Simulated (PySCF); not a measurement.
Isomers of C4H9NO, one GFN2-xTB conformer each. Single-point energies are computed at PBE0/pcSseg-1 (PySCF, gas phase, no added dispersion term), electronic only.

**Question.** Rank them by PBE0/pcSseg-1 energy, lowest first (kJ/mol).
A. `[CH3:1][CH2:2][NH:3][C:4]([CH3:5])=[O:6]` with C1–C2–N3–C4 -113°, C2–N3–C4–C5 177° (N-ethylacetamide)
B. `[CH3:1][CH:2]([CH3:3])[C:4]([NH2:5])=[O:6]` with C1–C2–C4–N5 85°, C2–C4–N5–H -177° and 1°
C. `[CH3:1][C:2](=[O:3])[N:4]([CH3:5])[CH3:6]` with C1–C2–N4–C5 -176°

**Answer.** B (0.0), A (11.5), C (43.4).

As drawn, the lowest has an N–H bond, which the highest lacks. GFN2-xTB itself gives, in the same order: 14.7, 1.0, 0.0. GFN2-xTB puts CC(=O)N(C)C lowest instead; measured from each level's own lowest isomer, the values differ by up to 43.4 kJ/mol (CC(=O)N(C)C: 0.0 against 43.4).

**Question.** Which frontier levels, dipoles and rotational constants go with these structures?

**Answer.** 
```tsv
SMILES	HOMO (eV, PBE0/pcSseg-1)	LUMO (eV)	dipole (D)	A, B, C (MHz)
CC(C)C(N)=O	-7.23	0.88	3.71	4937, 2962, 2330
CCNC(C)=O	-7.20	0.95	3.82	7520, 2072, 1814
CC(=O)N(C)C	-6.85	0.99	3.99	4929, 3499, 2129
```

Time and hardware: 3 timed runs behind this (PBE0/pcSseg-1 NMR shielding; inputs of 15 atoms) took 15 to 16 s of wall time each, on one thread of Intel Xeon at 2.3 GHz (where recorded). Some hosts were shared with other jobs.
